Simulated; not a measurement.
Molecule: AlH3 (charge 0, singlet). 
Coordinates optimised at B3LYP-D3(BJ)/def2-TZVP:
SMILES: [AlH3]
```xyz
4

Al     0.0000     0.0000     0.0000
H      0.6795    -0.4285     1.3607
H     -0.3300     1.5209    -0.2737
H     -0.3495    -1.0923    -1.0870
```
Charge 0, spin multiplicity 1.

Property: vertical ionisation energy (to the doublet state of charge +1; each state is the SCF solution reached for its spin; the molecule has degenerate orbitals, so one determinant may break the symmetry), in eV. Correlated levels leave the core frozen unless marked. Open shells are spin-unrestricted. No spin-orbit coupling. Non-relativistic. CBS(X,Y): correlation extrapolated as X^-3; Hartree-Fock from the larger set.

CCSD(T)/CBS(def2-TZVPPD,def2-QZVPPD) gives 11.47 eV.

**Question.** Another calculation gave 11.21 eV. Which level was it?
A. CAM-B3LYP/def2-TZVPD
B. B3LYP/def2-TZVPD
C. SVWN5/def2-TZVPD

**Answer.** B, B3LYP/def2-TZVPD. The others give 10.95 (SVWN5), 11.34 (CAM-B3LYP) eV.
